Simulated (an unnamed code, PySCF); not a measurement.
System: C2H4N, charge 0, multiplicity 2. It need not be the lowest isomer of its formula. 
Coordinates optimised at B3LYP-D3(BJ)/def2-TZVP (unnamed code):
```
C
H 1 1.0833
H 1 1.0868 2 114.94
C 1 1.4618 2 120.74 3 -154.50
H 4 1.0822 1 130.72 2 143.09
N 4 1.3905 5 126.76 1 -83.72
H 6 1.0168 4 117.12 5 15.52
```
Charge 0, spin multiplicity 2.

Property: atomisation energy (electronic, to ground-state atoms), in kcal/mol. Cores are frozen in the correlated levels unless marked. UHF or UKS for open shells. Spin-orbit coupling is left out. No relativistic terms. The coupled-cluster limit lacks core correlation, which all-electron functionals hold. CBS marks a two-point X^-3 extrapolation of the correlation energy; Hartree-Fock from the larger set. The bracket is a focal-point correction in the basis named.

| level | program | atomisation energy (kcal/mol) | minus last row |
|---|---|---|---|
| PBE-D3(BJ)/def2-TZVPD | unnamed code + dftd3 | 635.2 | 29.0 |
| revPBE-D3(BJ)/def2-TZVPD | unnamed code + dftd3 | 616.0 | 9.8 |
| PBE0-D3(BJ)/def2-TZVPD | unnamed code + dftd3 | 618.9 | 12.7 |
| PW6B95-D4/def2-TZVPD | PySCF + dftd4 | 614.6 | 8.4 |
| LC-wPBE-D4/def2-TZVPD | unnamed code + dftd4 | 617.2 | 11.0 |
| MP2/aug-cc-pVDZ | unnamed code | 568.8 | -37.4 |
| RI-MP2/CBS(cc-pVTZ,cc-pVQZ)+[CCSD(T)-MP2]/cc-pVTZ | unnamed code | 606.2 | 0.0 |
